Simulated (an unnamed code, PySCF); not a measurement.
Dimer: NH3 (SMILES N) (first 4 atoms) with C2H4 (SMILES C=C); geometry from B3LYP-D3(BJ)/def2-TZVP, rigid monomers moved along the line of their centres of mass till N1···H10 is 2.87 Å.
(charge 0, multiplicity 1):
```json
[
 {"atom": "N", "x (Å)": "0.1230", "y (Å)": "-0.0871", "z (Å)": "-0.1661"},
 {"atom": "H", "x (Å)": "0.3289", "y (Å)": "0.7078", "z (Å)": "-0.7604"},
 {"atom": "H", "x (Å)": "0.7236", "y (Å)": "-0.8490", "z (Å)": "-0.4598"},
 {"atom": "H", "x (Å)": "-0.8335", "y (Å)": "-0.3655", "z (Å)": "-0.3544"},
 {"atom": "C", "x (Å)": "-0.4497", "y (Å)": "-0.2947", "z (Å)": "4.5154"},
 {"atom": "C", "x (Å)": "0.3445", "y (Å)": "0.4387", "z (Å)": "3.7480"},
 {"atom": "H", "x (Å)": "-1.1406", "y (Å)": "-1.0141", "z (Å)": "4.0907"},
 {"atom": "H", "x (Å)": "-0.4454", "y (Å)": "-0.2102", "z (Å)": "5.5959"},
 {"atom": "H", "x (Å)": "1.0328", "y (Å)": "1.1558", "z (Å)": "4.1819"},
 {"atom": "H", "x (Å)": "0.3376", "y (Å)": "0.3504", "z (Å)": "2.6667"}
]
```

Monomers are frozen at their geometry in the pair; levels with a basis set take the counterpoise correction. Rows marked so take none.

Cores are frozen in the correlated methods. CBS: X⁻³ extrapolation of the correlation energy, Hartree–Fock from the larger set. Rows in 6-311+G**, 6-31G* carry no dispersion term and start afresh at each structure (6-31G* with six Cartesian d functions). MP2/6-31G* freezes PySCF's default core.

Programs: unnamed code; PySCF for 6-311+G** rows, 6-31G* rows. Values without a source in brackets are computed.

| level | interaction energy (kcal/mol) |
|---|---|
| HF/6-31G* | -0.79 |
| r2SCAN/def2-TZVPPD | -0.87 |
| B3LYP/6-31G* | -0.98 |
| B3LYP/6-311+G** (no counterpoise) | -1.08 |
| PBE0/def2-TZVPPD | -1.05 |
| M06-2X/6-31G* (no counterpoise) | -1.86 |
| MP2/6-31G* (no counterpoise) | (withheld) |
| CCSD/aug-cc-pVDZ | -1.02 |
| MP2/CBS(aug-cc-pVDZ, aug-cc-pVTZ) + ΔCCSD(T)/aug-cc-pVDZ | (withheld) |

### Question
Complete the blanks.

### Answer

- MP2/6-31G* (no counterpoise), interaction energy (kcal/mol): -1.95
- MP2/CBS(aug-cc-pVDZ, aug-cc-pVTZ) + ΔCCSD(T)/aug-cc-pVDZ, interaction energy (kcal/mol): -1.22
